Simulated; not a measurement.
# Energy profile

The step: CH₃NO ([NH][CH][OH]) + HF → CH₃NO ([NH2][CH][O]) + HF; bonds formed: H1–F7, N5–H6; bonds broken: H1–O2, H6–F7 (atoms numbered as in the saddle structure below).

| atom | x (Å) | y (Å) | z (Å) |
| --- | --- | --- | --- |
| H1 | -1.1971 | -0.5298 | 0.4672 |
| O2 | -0.5394 | -1.2663 | 0.0880 |
| C3 | 0.4996 | -0.6141 | -0.2946 |
| H4 | 1.3067 | -1.2077 | -0.7229 |
| N5 | 0.5661 | 0.6665 | -0.1714 |
| H6 | -0.4685 | 1.0329 | 0.3307 |
| F7 | -1.5650 | 0.7789 | 0.7862 |
| H8 | 1.3978 | 1.1396 | -0.4834 |

Electronic energies by CCSD(T) at an estimated basis limit (MP2 extrapolated from triple and quadruple zeta, plus CCSD(T) − MP2 in triple zeta), on PBE0-D4/def2-TZVP structures; CH4FNO, singlet; no counterpoise correction. Computed with an electronic-structure code (basis: def2-TZVPP and def2-QZVPP); correlated methods freeze the cores. Extrapolation: Hartree–Fock as exp(−7.88 √X), correlation as X^−2.97.

(1) Give the profile in eV, counted from the separated reactants. (Judge from chemistry; the value comes from the calculation.)

T1 diagnostic: at most 0.016.

Answers

(1) Computed:
```
                                                                                            point      eV
separated: CH3NO (linked as [NH][CH][OH]; H1, O2, C3, H4, N5, H8; singlet) + HF (H6, F7; singlet)   0.000
                                                                                  start structure  -0.600
                                                                                           saddle  -0.368
                                                                                    end structure  -1.022
separated: HF (H1, F7; singlet) + CH3NO (linked as [NH2][CH][O]; O2, C3, H4, N5, H6, H8; singlet)  -0.452
```
The saddle lies below the separated reactants: the barrier is submerged.

For scale, one of the runs: CCSD(T)/def2-TZVPP, 180 basis functions, launched by `dft run in.yaml --threads 2 --pin off --events-out ev --progress --plain --max-ram 4352MiB`. The run took 17 s on 2 CPU threads of an Intel Xeon 6975P-C (shared host), with 2 GiB of host memory at its peak.
